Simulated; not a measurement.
# Smallest direct gap on the k points sampled of LiNbO3 (R3c, No. 161) at several levels of theory

No measured value is used here.

| level (code) | value (eV) | cell (Å³/atom) |
|---|---|---|
| PBE | 3.63 | 10.61 |
| PBEsol | 3.59 | 10.61 |
| r²SCAN | 4.05 | 10.61 |
| HSE06 | 5.18 | 10.53 |
| PBE0 | 5.84 | 10.61 |

Computed values are for a static lattice. Spin–orbit coupling is included only where a level's name says +SOC; with heavier elements it mostly lowers gaps and can invert bands.  HSE06: the relaxation could not lower the start's symmetry, so the cell can be a saddle point above a distorted one. Values are at a fixed cell, not relaxed at this level and not confirmed as the measured one; HSE06 at the level's own equilibrium cell. Cutoffs and k meshes differ between the levels. The program's density-functional and Hartree–Fock values are scalar-relativistic unless marked +SOC, with PAW data made under PBE.

The program is an electronic-structure code.
